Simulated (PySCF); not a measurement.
These 8 structures share the formula C6H8. The calculation used PySCF, PBE0-D3(BJ)/def2-SVP geometry optimisation, gas phase. One conformer each; no zero-point energy, no entropy. No frequencies were run at this level. Point groups hold within 0.08 Å.

Question: Order them by energy at this level, lowest first, and give relative energies in kcal/mol.
A. `[CH:1]#[C:2][CH:3]1[CH2:4][CH2:5][CH2:6]1` with C2–C3–C4–C5 -143°, C3–C4–C5–C6 19°, C4–C5–C6–C3 -19°, C2–C3–C6–C5 143° (ethynylcyclobutane)
B. `C[C@@H]1[C@@H](C1)C#C`
C. `[CH3:1][CH2:2][CH:3]=[C:4]1[CH:5]=[CH:6]1` with C1–C2–C3–C4 117°
D. `C1CC2=C1CC2`
E. `C=C1CC=CC1`
F. `[CH2:1]=[C:2]=[C:3]([CH3:4])[CH:5]=[CH2:6]` with C2–C3–C5–C6 180°
G. `[CH2:1]=[CH:2][CH2:3][C:4]1=[CH:5][CH2:6]1` with C1–C2–C3–C4 122°, C2–C3–C4–C5 -1°
H. `CC=C=C=CC`

Answer: E (0.0), F (27.6), H (33.9), B (36.2), A (36.4), G (49.2), C (50.5), D (56.2).

As drawn, the highest has a four-membered ring, which the lowest lacks. Neighbours under 2.5 kcal/mol apart (CC=C=C=CC and C#C[C@@H]1C[C@@H]1C; C#C[C@@H]1C[C@@H]1C and C#CC1CCC1; C=CCC1=CC1 and CCC=C1C=C1) can change places with a better method, another conformer or zero-point energy.

| SMILES | E (Eh) | E rel (kcal/mol) | dipole (D) | point group | A, B, C (MHz) |
| --- | --- | --- | --- | --- | --- |
| C=C1CC=CC1 | -232.96917 | 0.0 | 0.29 | C2v | 7250, 3511, 2437 |
| C=C=C(C)C=C | -232.92523 | 27.6 | 0.33 | Cs | 7020, 2293, 1769 |
| CC=C=C=CC | -232.91512 | 33.9 | 0.00 | C2h | 20667, 1269, 1214 |
| C#C[C@@H]1C[C@@H]1C | -232.91144 | 36.2 | 0.93 | C1 | 6078, 2848, 2227 |
| C#CC1CCC1 | -232.91117 | 36.4 | 0.80 | Cs | 9890, 2329, 2064 |
| C=CCC1=CC1 | -232.89081 | 49.2 | 0.67 | C1 | 11658, 1843, 1710 |
| CCC=C1C=C1 | -232.88871 | 50.5 | 1.92 | C1 | 11928, 1770, 1687 |
| C1CC2=C1CC2 | -232.87967 | 56.2 | 0.13 | near D2h | 8429, 3420, 2595 |

Time and hardware: 8 timed runs behind this (PBE0-D3(BJ)/def2-SVP geometry optimisation; inputs of 14 atoms) took 12 to 66 s of wall time each (median 28 s), on one thread of Arm Neoverse V1 or Intel Xeon 6975P-C (where recorded). Some hosts were shared with other jobs.
